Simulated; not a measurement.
Input for the program: R-revPBE/def2-TZVPPD on CH3F (SMILES CF). Files ending in .json are basis or fitting sets from the Basis Set Exchange.

Input:
```yaml
crystal:
  periodic: [false, false, false]
  atoms:
    - {symbol: C, position_ang: [0.06367359, -0.46704973, 3.84139170]}
    - {symbol: F, position_ang: [1.04058669, -0.38204433, 2.84936005]}
    - {symbol: H, position_ang: [-0.91534085, -0.39930966, 3.36822254]}
    - {symbol: H, position_ang: [0.17438524, -1.42231349, 4.35483831]}
    - {symbol: H, position_ang: [0.20761282, 0.35738842, 4.54002661]}
basis:
  gaussian:
    orbitals: def2-TZVPPD.json
hamiltonian:
  xc: {name: revPBE}
scf: {lower_state_search: off}
```

The head of its log:

```
WARN dft: RAYON_NUM_THREADS=1 ignored (pool sized by the plan → 1); use --threads N
Functional definition: revPBE
these checks for a lower state are left out or cut short: stability, starts, cluster_reference, orbital_swaps, neighbouring_geometries, increment
integrals: 0.02 GiB planned
548 factors; their error is unknown
mean field: 0.30 GiB planned
mean field evaluation 1: about -3799.4346 eV, gradient 4.0e1 eV
mean field evaluation 2: about -3796.7127 eV, gradient 5.2e1 eV
```

Q: Predict the final total energy.

A: -139.7585 hartree.
